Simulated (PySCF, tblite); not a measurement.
# AlH₃− (doublet): changes of charge, EPR parameters, electronic excitations, NMR shifts, part 2 of 4

tblite 0.8.0 and PySCF 2.14.0. Atoms count from 0. The steps go on from the part before.

## 15. Single point (AlH3, [AlH3]): M06-2X/ma-def2-TZVP in acetonitrile

Geometry: PBE0-D3(BJ)/def2-SVP.

Job settings and geometry (Å):

```
{"job": {"kind": "sp", "xc": "M06-2X", "basis": "ma-def2-TZVP", "grid": 3, "solvent": "acetonitrile"}, "charge": 0, "multiplicity": 1}
Al     0.009790     0.004695    -0.022872
H     -0.925714    -1.264834     0.181922
H     -0.585972     1.468580     0.153555
H      1.541354    -0.189963    -0.404108
```

The log of the run:

```text
final grid: 48608 points
cycle   1  E = -244.1755940931  dE = -5.929e-04  |g| = 7.933e-03  |ddm| = 1.005e-01
cycle   2  E = -244.1756154527  dE = -2.136e-05  |g| = 3.195e-03  |ddm| = 3.250e-02
cycle   3  E = -244.1756168161  dE = -1.363e-06  |g| = 6.013e-04  |ddm| = 4.303e-03
cycle   4  E = -244.1756169642  dE = -1.481e-07  |g| = 8.818e-05  |ddm| = 2.787e-03
cycle   5  E = -244.1756169680  dE = -3.815e-09  |g| = 9.654e-06  |ddm| = 4.548e-04
converged SCF energy = -244.1756169680
```

It took 1.4 s on 1 thread of Arm Neoverse N1, shared host.

## 16. Single point (AlH3− (doublet)): M06-2X/ma-def2-TZVP in dichloromethane

Geometry: PBE0-D3(BJ)/def2-SVP.

Job settings and geometry (Å):

```
{"job": {"kind": "sp", "xc": "M06-2X", "basis": "ma-def2-TZVP", "grid": 3, "solvent": "dichloromethane"}, "charge": -1, "multiplicity": 2}
Al     0.095151    -0.002978     0.355975
H     -0.946783    -1.244443     0.071277
H     -0.613688     1.446271     0.030911
H      1.486004    -0.189410    -0.504401
```

The log of the run:

```text
final grid: 48608 points
cycle   1  E = -244.2558977278  dE = -1.607e-02  |g| = 4.994e-02  |ddm| = 3.456e-01
cycle   2  E = -244.2575538246  dE = -1.656e-03  |g| = 2.753e-02  |ddm| = 1.284e-01
cycle   3  E = -244.2578259447  dE = -2.721e-04  |g| = 4.333e-03  |ddm| = 3.102e-02
cycle   4  E = -244.2578849962  dE = -5.905e-05  |g| = 1.563e-03  |ddm| = 2.345e-02
cycle   5  E = -244.2578946824  dE = -9.686e-06  |g| = 3.155e-04  |ddm| = 1.304e-02
cycle   6  E = -244.2578949579  dE = -2.755e-07  |g| = 1.203e-04  |ddm| = 1.887e-03
cycle   7  E = -244.2578949887  dE = -3.085e-08  |g| = 3.544e-05  |ddm| = 6.098e-04
cycle   8  E = -244.2578949917  dE = -2.992e-09  |g| = 9.125e-06  |ddm| = 1.856e-04
converged SCF energy = -244.2578949917
```

Run time: 3.6 s. Hardware: 1 thread of Arm Neoverse N1, shared host.

## 17. Single point (AlH3, [AlH3]): M06-2X/ma-def2-TZVP in dichloromethane

Geometry: PBE0-D3(BJ)/def2-SVP.

Job settings and geometry (Å):

```
{"job": {"kind": "sp", "xc": "M06-2X", "basis": "ma-def2-TZVP", "grid": 3, "solvent": "dichloromethane"}, "charge": 0, "multiplicity": 1}
Al     0.009790     0.004695    -0.022872
H     -0.925714    -1.264834     0.181922
H     -0.585972     1.468580     0.153555
H      1.541354    -0.189963    -0.404108
```

The log of the run:

```text
final grid: 48608 points
cycle   1  E = -244.1747368198  dE = -4.518e-04  |g| = 6.963e-03  |ddm| = 8.870e-02
cycle   2  E = -244.1747526540  dE = -1.583e-05  |g| = 2.866e-03  |ddm| = 2.761e-02
cycle   3  E = -244.1747536798  dE = -1.026e-06  |g| = 4.932e-04  |ddm| = 3.419e-03
cycle   4  E = -244.1747537790  dE = -9.929e-08  |g| = 7.764e-05  |ddm| = 2.211e-03
cycle   5  E = -244.1747537820  dE = -2.975e-09  |g| = 8.162e-06  |ddm| = 3.951e-04
converged SCF energy = -244.1747537820
```

Run time: 1.4 s. Hardware: 1 thread of Arm Neoverse N1, shared host.

## 18. Single point (AlH₃ (triplet)): M06-2X/ma-def2-TZVP

Geometry: PBE0-D3(BJ)/def2-SVP, that of another charge or spin state.

Job settings and geometry (Å):

```
{"job": {"kind": "sp", "xc": "M06-2X", "basis": "ma-def2-TZVP", "grid": 3}, "charge": 0, "multiplicity": 3}
Al     0.095151    -0.002978     0.355975
H     -0.946783    -1.244443     0.071277
H     -0.613688     1.446271     0.030911
H      1.486004    -0.189410    -0.504401
```

The log of the run:

```text
coarse grid: 13768 points
cycle   1  E = -243.9860470788  dE = -1.440e-01  |g| = 1.310e-01  |ddm| = 1.011e+00
cycle   2  E = -244.0042656991  dE = -1.822e-02  |g| = 5.254e-02  |ddm| = 2.762e-01
cycle   3  E = -244.0068016486  dE = -2.536e-03  |g| = 1.676e-02  |ddm| = 7.606e-02
cycle   4  E = -244.0071459699  dE = -3.443e-04  |g| = 5.974e-03  |ddm| = 3.278e-02
cycle   5  E = -244.0072171428  dE = -7.117e-05  |g| = 2.966e-03  |ddm| = 1.361e-02
cycle   6  E = -244.0072348742  dE = -1.773e-05  |g| = 1.169e-03  |ddm| = 8.435e-03
cycle   7  E = -244.0072409413  dE = -6.067e-06  |g| = 6.598e-04  |ddm| = 5.976e-03
final grid: 48608 points
cycle   8  E = -244.0067897934  dE = -3.707e-06  |g| = 6.050e-04  |ddm| = 2.876e-03
cycle   9  E = -244.0067907928  dE = -9.994e-07  |g| = 4.028e-04  |ddm| = 1.274e-03
cycle  10  E = -244.0067912833  dE = -4.904e-07  |g| = 2.745e-04  |ddm| = 9.011e-04
...
cycle  94  E = -244.0067755694  dE = -1.503e-08  |g| = 1.150e-04  |ddm| = 8.780e-05
cycle  95  E = -244.0067756003  dE = -3.097e-08  |g| = 8.162e-05  |ddm| = 2.348e-04
cycle  96  E = -244.0067756176  dE = -1.729e-08  |g| = 6.209e-05  |ddm| = 1.673e-04
cycle  97  E = -244.0067756356  dE = -1.801e-08  |g| = 4.140e-05  |ddm| = 2.023e-04
cycle  98  E = -244.0067756440  dE = -8.398e-09  |g| = 3.573e-05  |ddm| = 1.083e-04
cycle  99  E = -244.0067756604  dE = -1.636e-08  |g| = 4.380e-05  |ddm| = 1.552e-04
cycle 100  E = -244.0067756749  dE = -1.444e-08  |g| = 3.687e-05  |ddm| = 1.287e-04
cycle 101  E = -244.0067756952  dE = -2.031e-08  |g| = 4.833e-05  |ddm| = 1.785e-04
cycle 102  E = -244.0067756842  dE =  1.095e-08  |g| = 4.776e-05  |ddm| = 9.675e-05
cycle 103  E = -244.0067756923  dE = -8.042e-09  |g| = 4.792e-05  |ddm| = 7.303e-05
converged SCF energy = -244.0067756923
```

It took 38 s on 1 thread of Arm Neoverse N1, shared host.

## 19. Changes of charge: M06-2X/ma-def2-TZVP

This step combines the energies above: geometries from PBE0-D3(BJ)/def2-SVP, zero-point and thermal terms from PBE0-D3(BJ)/def2-SVP.

Job settings and geometry (Å):

```
{"job": {"kind": "rx", "dirs": [1], "geom": {"xc": "PBE0", "basis": "def2-SVP", "d3": "d3bj", "grid": 1}, "hess": 1, "level": {"xc": "M06-2X", "basis": "ma-def2-TZVP", "grid": 3, "solvents": ["acetonitrile", "dichloromethane"]}}, "charge": -1, "multiplicity": 2}
Al     0.095151    -0.002978     0.355975
H     -0.946783    -1.244443     0.071277
H     -0.613688     1.446271     0.030911
H      1.486004    -0.189410    -0.504401
```

Output (the driver's rows laid out field by field):

```text
ionisation and electron attachment, M06-2X/ma-def2-TZVP // PBE0-D3(BJ)/def2-SVP

row 1
  change                  oxidation
  charge                  0
  multiplicity            1
  vertical_ev             1.0022
  vertical_s2             0.0
  formula                 AlH3
  smiles                  [AlH3]
  kept                    yes
  pieces                  1
  point_group             D3h
  adiabatic_electronic_ev 0.2999
  adiabatic_ev            0.3556
  free_energy_ev          0.395
  s2                      0.0
  bonds_moved             0 3 1.646 1.59; 0 2 1.646 1.59; 0 1 1.646 1.59
  charge_moved            0 Al 0.904
  vertical_back_ev        0.2118
  relaxation_parent_ev    0.0881
  relaxation_ion_ev       0.7023
  reorganisation_ev       0.7904
  solution                solvent acetonitrile, absolute_potential_v 2.5429, solvation_parent_kj -223.98, solvation_ion_kj -16.74; solvent dichloromethane, absolute_potential_v 2.3575, solvation_parent_kj -203.82, solvation_ion_kj -14.48

row 2
  change                  oxidation
  charge                  0
  multiplicity            3
  vertical_ev             4.7208
  vertical_s2             2.015
  not_relaxed             yes
```

Run time: 75 s. Hardware: 1 thread of Arm Neoverse N1, shared host.

Energy taken up on oxidation, or given off on reduction (eV; adiabatic with zero-point energy):

| change | product | vertical | adiabatic | free energy | reorganisation | ⟨S²⟩ |
| --- | --- | --- | --- | --- | --- | --- |
| oxidation (multiplicity 1) | [AlH3] | 1.00 | 0.36 | 0.40 | 0.79 | 0.00 |
| oxidation (multiplicity 3) | – | 4.72 | – | – | – | – |

On oxidation to multiplicity 1 charge changes most on Al0 (+0.90 e); the bond Al0–H3 goes from 1.646 to 1.590 Å; the absolute potential is 2.54 V in acetonitrile, 2.36 V in dichloromethane.

## 20. EPR parameters: UKS B3LYP, pcH-1 on Al H

Job settings and geometry (Å):

```
{"job": {"kind": "epr", "basis": "pcH-1"}, "charge": -1, "multiplicity": 2}
Al     0.095151    -0.002978     0.355975
H     -0.946783    -1.244443     0.071277
H     -0.613688     1.446271     0.030911
H      1.486004    -0.189410    -0.504401
```

Method: UKS B3LYP, pcH-1 on Al H, non-relativistic, mean-field spin-orbit, GIAO.

The log of the run:

```text
UKS, coarse grid
  cycle   1  E = -244.20717806  |g| = 1.43e-01
  cycle   2  E = -244.22428505  |g| = 5.65e-02
  cycle   3  E = -244.22763763  |g| = 1.09e-02
  cycle   4  E = -244.22769459  |g| = 3.18e-03
  cycle   5  E = -244.22769834  |g| = 3.61e-04
UKS, final grid
  cycle   1  E = -244.22770179  |g| = 1.42e-04
  cycle   2  E = -244.22770183  |g| = 5.61e-05
  cycle   3  E = -244.22770183  |g| = 2.74e-05
internal stability: stable
E = -244.22770183 Eh   <S^2> = 0.7509 (exact 0.7500)
g shifts (ppm)      1          2          3
  rmc           -65        -65        -65
  gc              6         27         27
  oz_so         -24        865        867
  total         -84        827        829
hyperfine (MHz)  atom isotope    a_iso     a_fc   dipolar eigenvalues
    0  27Al     392.69     393.17    -51.17    -51.16    102.33
    1    1H      24.95      24.94     -5.32     -0.45      5.77
    2    1H      25.04      25.03     -5.32     -0.45      5.77
    3    1H      25.16      25.15     -5.32     -0.45      5.77
```

It took 4.8 s on 1 thread of Arm Neoverse N1, shared host.

Principal g values 2.00224, 2.00315, 2.00315; g(iso) = 2.00284, against 2.00232 for a free electron.

Hyperfine couplings; where a row names several nuclei, a(iso) is their mean (it holds for fast rotation or exchange) and the dipolar term the largest among them:

| nuclei | isotope | a(iso) (MHz) | a(iso) (G, at g = 2.0023) | largest dipolar term (MHz) |
| --- | --- | --- | --- | --- |
| Al0 | 27Al | 392.7 | 140.1 | 102.3 |
| H1, H2, H3 | 1H | 25.1 | 8.9 | 5.8 |

Mulliken spin populations:

```csv
atom,value (e)
Al0,1.01
H1,0.00
H2,0.00
H3,0.00
```

In first order the couplings over 0.8 MHz of 27Al, 1H give 24 distinct lines over 727.4 G, if the averaged nuclei exchange fast.

## 21. Electronic excitations (AlH3, [AlH3]): TDDFT CAM-B3LYP/def2-SVPD

Job settings and geometry (Å):

```
{"job": {"kind": "uv", "xc": "CAM-B3LYP", "basis": "def2-SVPD", "nstates": 6, "ntriplets": 0}, "charge": 0, "multiplicity": 1}
Al     0.009790     0.004695    -0.022872
H     -0.925714    -1.264834     0.181922
H     -0.585972     1.468580     0.153555
H      1.541354    -0.189963    -0.404108
```

Method: TDDFT CAM-B3LYP/def2-SVPD, vertical, gas phase, core orbitals frozen in the response.

The log of the run:

```text
coarse grid: 3488 points
cycle   1  E = -244.0761519960  dE = -3.083e-01  |g| = 1.366e-01  |ddm| = 1.525e+00
cycle   2  E = -244.0834828686  dE = -7.331e-03  |g| = 2.930e-02  |ddm| = 2.424e-01
cycle   3  E = -244.0838442371  dE = -3.614e-04  |g| = 5.711e-03  |ddm| = 1.024e-01
cycle   4  E = -244.0838603690  dE = -1.613e-05  |g| = 5.477e-04  |ddm| = 1.471e-02
cycle   5  E = -244.0838606181  dE = -2.491e-07  |g| = 5.684e-05  |ddm| = 2.566e-03
final grid: 28008 points
cycle   6  E = -244.1181644998  dE = -8.917e-07  |g| = 2.562e-04  |ddm| = 5.460e-03
cycle   7  E = -244.1181645132  dE = -1.344e-08  |g| = 5.181e-05  |ddm| = 5.046e-04
cycle   8  E = -244.1181645139  dE = -6.659e-10  |g| = 6.538e-06  |ddm| = 1.363e-04
converged SCF energy = -244.1181645139

Static polarisability (au): isotropic 32.300, principal 27.762 34.567 34.571

Singlet excitations
state   eV       nm        f      main configurations
  1   5.3385    232.2   0.00000   H->L 0.99
  2   5.3392    232.2   0.00000   H-1->L 0.99
  3   8.2294    150.7   0.17347   H->L+1 0.84, H->L+2 0.12
  4   8.2301    150.6   0.17361   H-1->L+1 0.84, H-1->L+2 0.12
  5   8.3101    149.2   0.00000   H->L+4 0.49, H-1->L+3 0.49
  6   8.6138    143.9   0.00112   H->L+2 0.67, H->L+1 0.14
```

It took 1.1 s on 1 thread of Arm Neoverse N1, shared host.

Frontier orbitals and where they lie:

```csv
orbital,eV,atoms
HOMO−3,-75.36,Al0 100 %
HOMO−2,-13.39,"Al0 44 %, H1 19 %, H2 19 %"
HOMO−1,-9.98,"Al0 41 %, H2 36 %, H1 18 %"
HOMO,-9.98,"Al0 41 %, H3 34 %, H1 22 %"
LUMO,-0.81,"Al0 71 %, H2 10 %, H1 10 %"
LUMO+1,0.97,"Al0 84 %, H2 5 %, H1 5 %"
LUMO+2,1.76,"Al0 67 %, H2 11 %, H1 11 %"
```

With each of the 6 states as a Gaussian band of 0.4 eV half-width at 1/e, the curve within the window shown has maxima at 151 nm (ε 14,000) L/(mol cm). Beyond the last state computed it falls off for lack of states. The curve at chosen wavelengths:

nm, ε (L/mol/cm) and a bar:
```
      139        780 ##
      144       5888 #############
      149      13442 ##############################
      154      11388 #########################
      159       4272 ##########
      163       1198 ###
      168        148 
      173         11 
      178          1 
      183          0 
      188          0 
      193          0 
      198          0 
      202          0 
      207          0 
      212          0 
      217          0 
      222          0 
      227          0 
      232          0 
      237          0 
      241          0 
      246          0 
      251          0 
      256          0 
      261          0
```

Ground-state properties from the same run:

| property | computed |
| --- | --- |
| dipole moment (D) | 0.00 |
| polarisability (Å³) | 4.79 |
| HOMO–LUMO gap (eV) | 9.18 |
| −ε(HOMO) (eV) | 9.98 |

## 22. NMR shifts (AlH3, [AlH3]): GIAO PBE0/pcSseg-1

Job settings and geometry (Å):

```
{"job": {"kind": "nmr", "xc": "PBE0", "basis": "pcSseg-1", "pop": false}, "charge": 0, "multiplicity": 1}
Al     0.009790     0.004695    -0.022872
H     -0.925714    -1.264834     0.181922
H     -0.585972     1.468580     0.153555
H      1.541354    -0.189963    -0.404108
```

With the program's defaults for keys left out, this is: GIAO PBE0/pcSseg-1 NMR shielding, non-relativistic, gas phase.

The log of the run:

```text
coarse grid: 3488 points
cycle   1  E = -244.0516664953  dE = -2.683e-01  |g| = 1.318e-01  |ddm| = 1.599e+00
cycle   2  E = -244.0569098630  dE = -5.243e-03  |g| = 5.830e-02  |ddm| = 2.163e-01
cycle   3  E = -244.0576261905  dE = -7.163e-04  |g| = 8.744e-03  |ddm| = 7.260e-02
cycle   4  E = -244.0576343148  dE = -8.124e-06  |g| = 8.943e-04  |ddm| = 6.817e-03
final grid: 28008 points
cycle   5  E = -244.0629381766  dE = -6.157e-07  |g| = 3.495e-04  |ddm| = 1.742e-03
cycle   6  E = -244.0629381847  dE = -8.084e-09  |g| = 1.251e-04  |ddm| = 2.371e-04
cycle   7  E = -244.0629381856  dE = -9.499e-10  |g| = 6.401e-06  |ddm| = 3.661e-05
converged SCF energy = -244.0629381856

GIAO shielding tensors (ppm)
atom      isotropic    diamagn.    paramagn.     s11        s22        s33       span
  0 Al     277.663     793.004    -515.341    211.162    211.176    410.650    199.487
  1 H       25.813      27.918      -2.104     24.145     25.125     28.169      4.024
  2 H       25.813      27.915      -2.103     24.145     25.125     28.168      4.023
  3 H       25.813      27.915      -2.102     24.145     25.125     28.169      4.024
```

Wall time 0.77 s (1 thread of Arm Neoverse N1, shared host).

The references, computed at this level on geometries of the same kind, shield at (ppm): ¹H TMS 31.27, ²⁷Al AlH4- 489.3. Their shielding less the atom's gives the shift. The references are single molecules in the gas phase. Shifts against hydride references such as AlH4− lie on their own scale. Atoms listed in one row are averaged.

```csv
atoms,environment,σ (ppm),δ (ppm)
"H1, H2, H3",hydrogen on an aluminium,25.81,5.45
Al0,aluminium bonded to 3 H,277.7,211.6
```

## 23. Spectra of the species

Job settings and geometry (Å):

```
{"job": {"kind": "rx", "dirs": [1], "geom": {"xc": "PBE0", "basis": "def2-SVP", "d3": "d3bj", "grid": 1}, "hess": 1, "level": {"xc": "M06-2X", "basis": "ma-def2-TZVP", "grid": 3, "solvents": ["acetonitrile", "dichloromethane"]}, "spectra": true}, "charge": -1, "multiplicity": 2}
Al     0.095151    -0.002978     0.355975
H     -0.946783    -1.244443     0.071277
H     -0.613688     1.446271     0.030911
H      1.486004    -0.189410    -0.504401
```

The log of the run:

```text
epr [AlH3-] -1: UKS B3LYP, pcH-1 on Al H, non-relativistic, mean-field spin-orbit, GIAO
uv [AlH3] +0: TDDFT CAM-B3LYP/def2-SVPD, vertical, gas phase, core orbitals frozen in the response
nmr [AlH3] +0: GIAO PBE0/pcSseg-1 NMR shielding, non-relativistic, gas phase
```

Run time: 6.9 s. Hardware: 1 thread of Arm Neoverse N1, shared host.

This step only lists the spectra that were run on the species above.

## 24. Single point (AlH₃− (doublet)): BHandHLYP/cc-pVTZ

Geometry: PBE0-D3(BJ)/def2-SVP.

Job settings and geometry (Å):

```
{"job": {"kind": "sp", "xc": "BHandHLYP", "basis": "cc-pVTZ", "grid": 2, "scf": {"level_shift": 0.3, "max_cycle": 100}}, "charge": -1, "multiplicity": 2}
Al     0.095151    -0.002978     0.355975
H     -0.946783    -1.244443     0.071277
H     -0.613688     1.446271     0.030911
H      1.486004    -0.189410    -0.504401
```

The log of the run:

```text
final grid: 28008 points
cycle   1  E = -244.1832311313  dE = -3.303e-01  |g| = 1.317e-01  |ddm| = 2.172e+00
cycle   2  E = -244.2038597671  dE = -2.063e-02  |g| = 4.625e-02  |ddm| = 5.028e-01
cycle   3  E = -244.2076114927  dE = -3.752e-03  |g| = 2.086e-02  |ddm| = 1.709e-01
cycle   4  E = -244.2086014373  dE = -9.899e-04  |g| = 9.587e-03  |ddm| = 9.887e-02
cycle   5  E = -244.2088576696  dE = -2.562e-04  |g| = 4.667e-03  |ddm| = 6.058e-02
cycle   6  E = -244.2089262341  dE = -6.856e-05  |g| = 2.308e-03  |ddm| = 3.517e-02
cycle   7  E = -244.2089436772  dE = -1.744e-05  |g| = 1.230e-03  |ddm| = 1.870e-02
cycle   8  E = -244.2089486344  dE = -4.957e-06  |g| = 6.615e-04  |ddm| = 1.028e-02
cycle   9  E = -244.2089500968  dE = -1.462e-06  |g| = 3.485e-04  |ddm| = 5.620e-03
cycle  10  E = -244.2089505107  dE = -4.139e-07  |g| = 1.792e-04  |ddm| = 2.983e-03
cycle  11  E = -244.2089506227  dE = -1.120e-07  |g| = 9.446e-05  |ddm| = 1.529e-03
cycle  12  E = -244.2089506545  dE = -3.181e-08  |g| = 4.873e-05  |ddm| = 8.049e-04
cycle  13  E = -244.2089506631  dE = -8.581e-09  |g| = 2.601e-05  |ddm| = 4.075e-04
level shift removed, Fock matrix diagonalised once more
converged SCF energy = -244.2089506631
```

Wall time 2.7 s (1 thread of Arm Neoverse N1, shared host).

(Continued in part 3 of 4.)
